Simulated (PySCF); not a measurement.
Absolute configuration from chiroptical data

Theory: TDDFT PBE0/aug-cc-pVDZ circular dichroism and optical rotation, one conformer, gas phase (PySCF 2.14.0). Geometry: GFN2-xTB.

States above about 6.2 eV lie in this functional's continuum (it starts at minus the energy of the highest occupied orbital, well below the true ionisation energy for most functionals) and depend on the basis.

Values for one enantiomer of C₅H₁₀S, R in 10⁻⁴⁰ esu² cm² (velocity form):
| λ (nm) | f | R |
| --- | --- | --- |
| 269 | 0.0002 | -1.0 |
| 234 | 0.014 | +16.5 |
| 220 | 0.008 | +1.1 |
| 218 | 0.030 | +3.1 |
| 211 | 0.009 | -14.7 |
| 196 | 0.002 | +2.5 |
| 193 | 0.0007 | +1.3 |
| 189 | 0.012 | -0.4 |
| 186 | 0.013 | -4.3 |
| 185 | 0.013 | +0.1 |
| 183 | 0.044 | -17.9 |
| 176 | 0.001 | -4.2 |

[α] at 589.3 nm: -157 deg dm⁻¹ (g/mL)⁻¹ (origin-invariant length gauge).

Question: Which structure gives these signs?
A. C[C@H]1CS[C@@H]1C
B. C[C@@H]1CS[C@H]1C

Answer: B. Its CIP labels in SMILES order are R, S; the other enantiomer gives every sign reversed.

Geometry of C[C@@H]1CS[C@H]1C as run:
```xyz
16

C     1.489    1.016   -0.142
C     0.412    0.109    0.429
C     0.880   -1.303    0.797
S    -0.571   -2.086    0.003
C    -0.677   -0.332   -0.563
C    -2.038    0.305   -0.411
H     1.060    1.971   -0.441
H     1.953    0.557   -1.013
H     2.259    1.201    0.603
H    -0.051    0.591    1.295
H     1.795   -1.606    0.291
H     0.951   -1.526    1.859
H    -0.337   -0.282   -1.600
H    -2.759   -0.184   -1.062
H    -1.986    1.360   -0.674
H    -2.387    0.215    0.616
```

Run time: the PySCF run behind this (16 atoms in its input) needed 78 s of wall time on one thread of Arm Neoverse V1, with a peak memory of 0.89 GiB. The host was shared, so the time is rough.
